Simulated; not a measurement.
Spinel ZnGa₂O₄, treated with BLYP (PAW).

Input:

Input:
```yaml
crystal:
  lattice:
    - [0.0, 4.2080866184, 4.2080866184]
    - [4.2080866184, 0.0, 4.2080866184]
    - [4.2080866184, 4.2080866184, 0.0]
  atoms:
    - { symbol: Zn, position: [0.0, 0.0, 0.0] }
    - { symbol: Zn, position: [0.25, 0.25, 0.25] }
    - { symbol: Ga, position: [0.625, 0.125, 0.625] }
    - { symbol: Ga, position: [0.125, 0.625, 0.625] }
    - { symbol: Ga, position: [0.625, 0.625, 0.125] }
    - { symbol: Ga, position: [0.625, 0.625, 0.625] }
    - { symbol: O, position: [0.3868150342, 0.8395548973, 0.3868150342] }
    - { symbol: O, position: [0.4104451027, 0.8631849658, 0.8631849658] }
    - { symbol: O, position: [0.3868150342, 0.3868150342, 0.8395548973] }
    - { symbol: O, position: [0.8631849658, 0.4104451027, 0.8631849658] }
    - { symbol: O, position: [0.3868150342, 0.3868150342, 0.3868150342] }
    - { symbol: O, position: [0.8631849658, 0.8631849658, 0.8631849658] }
    - { symbol: O, position: [0.8395548973, 0.3868150342, 0.3868150342] }
    - { symbol: O, position: [0.8631849658, 0.8631849658, 0.4104451027] }
basis:
  ecutwfc: 520
  ecutrho_ratio: 4
  xc_grid: 2
kpoints:
  mp_grid: { grid: [8, 8, 8] }
hamiltonian:
  xc: blyp
  dispersion: none
  pseudopotentials: { kind: paw }
scf:
  occupations: { method: fermi_dirac, width: 0.01 }
output:
  forces: true
  stress: true
  eigenvalues: true
relax:
  f_tol: 0.004
  escape_saddle: false
  max_steps: 80
```

Output (set-up and result lines):

```
WARN output.stress: scf.convergence.dr2_threshold = 1.6e-8 eV (the default of a walk held to its f_tol) is looser than the 1.4e-9 eV advised for a printed …
Relaxation: its limit of steps is 80 (relax.max_steps)
Crystal: 14 atoms, lattice volume = 149.034 Å³
Basis set: ecut = 520 eV, 4015 PW (Γ), exchange–correlation on 90×90×90 points (8 copies of the dense FFT grid, shifted against one another)
Bands: 76, of which v1, the nominal top of the filled ones, is band 62 counted from 1 (61 counted from 0)
Symmetry: 48 space group operations
Space group: Fd-3m (ITA 227), of the structure as read, at distance tolerance 5.3e-5 Å
k-points: 29 of 512
Functional: x = b88, c = lyp
SCF iter   1: F=—  HF=-26388.145055 eV  |F-HF|=—  |Δ(HF+E_count)|=         —  Δρ=1.89e-2  dr2=3.44e-1
SCF iter   2: F=—  HF=-26388.046077 eV  |F-HF|=—  |Δ(HF+E_count)|=   9.90e-2  Δρ=2.57e-3  dr2=8.77e-3
  ...
SCF 1 converged in 8 iterations: F = -26388.044958 eV  dr2 = 2.58e-8
Crystal: 14 atoms, lattice volume = 149.034 Å³
Initial density: handed on by an earlier stage of this run
  ...
SCF iter   3: F=-26388.050072 eV  HF=-26388.050072 eV  |F-HF|=1.94e-9  |Δ(HF+E_count)|=   3.50e-9  Δρ=2.58e-6  dr2=8.85e-9
SCF 4 converged in 3 iterations: F = -26388.050072 eV  dr2 = 8.85e-9
relax step   4: F+E_penalty+E_count = -26388.05007175 eV  Δ(F+E_penalty+E_count) = -3.241e-8 eV  max|allowed force component| = 6.178e-5 eV/Å  Δτ_max = 0.0000 Å  (3 SCF iters, accepted)
SCF converged after 3 iterations
Free energy (F): -26388.050072 eV
Internal energy: -26388.050072 eV  (E = F + TS)
E sigma→0 (E₀):  -26388.050072 eV
Fermi energy:    9.404174 eV
--- Forces (eV/Å), atoms counted from 1 ---
  atom   1  Zn     0.00000000    -0.00000000     0.00000000
  atom   2  Zn     0.00000000    -0.00000000     0.00000000
  atom   3  Ga     0.00000000    -0.00000000    -0.00000000
  atom   4  Ga    -0.00000000     0.00000000     0.00000000
  atom   5  Ga    -0.00000000    -0.00000000    -0.00000000
  atom   6  Ga    -0.00000000     0.00000000     0.00000000
  atom   7  O      0.00006178    -0.00006178     0.00006178
  atom   8  O      0.00006178    -0.00006178    -0.00006178
  atom   9  O      0.00006178     0.00006178    -0.00006178
  atom  10  O     -0.00006178     0.00006178    -0.00006178
  atom  11  O     -0.00006178    -0.00006178    -0.00006178
  atom  12  O      0.00006178     0.00006178     0.00006178
  atom  13  O     -0.00006178     0.00006178     0.00006178
  atom  14  O     -0.00006178    -0.00006178     0.00006178
--- Stress (GPa, compression-positive) ---
        7.007668      -0.000000      -0.000000
        0.000000       7.007668      -0.000000
       -0.000000       0.000000       7.007668
  P = ⅓ Tr σ = 7.0077 GPa (70.077 kbar)
```

The cell is one volume of an energy–volume scan, off the minimum.

The PAW data were made under PBE.

The result took around 2.0 core-minutes (rough).
